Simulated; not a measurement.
The input, for the program:

```yaml
crystal:
  periodic: [false, false, false]
  atoms:
    - {symbol: Ge, position_ang: [0.000000, 0.000000, 0.000000]}
    - {symbol: H, position_ang: [0.561303, 1.033925, 1.032591]}
    - {symbol: H, position_ang: [-0.569863, -1.029690, 1.032135]}
    - {symbol: H, position_ang: [-0.559224, 1.030817, -1.036818]}
    - {symbol: H, position_ang: [0.567783, -1.035053, -1.027908]}
basis:
  gaussian: {orbitals: 6-31G}
total_charge: 1
magnetization: {spin_polarized: false, initial_magnetization: 1}
hamiltonian: {pseudopotentials: {relativity: scalar}}
correlation: {method: ccsd_t, frozen_orbitals: {Ge: 9}}
scf: {lower_state_search: off}
```

```sh
$ dft run in.yaml --threads 1 --pin off --events-out ev --progress --plain --max-ram 2393MiB
```

Task: How does this run end?

Result: Refused. The input was made wrong on purpose (wrong frozen-orbital counts), so the run isn't a sound calculation of what was asked.
```
these checks for a lower state are left out or cut short: stability, starts, cluster_reference, orbital_swaps, neighbouring_geometries, increment
Error: "frozen_orbitals" has no count for H
```

Run time: the CCSD(T)/6-31G run behind this (5 atoms in its input) lasted 0.06 s of wall time on one thread of Arm Neoverse V2. The host was shared, so the time is rough. The program was a development build.
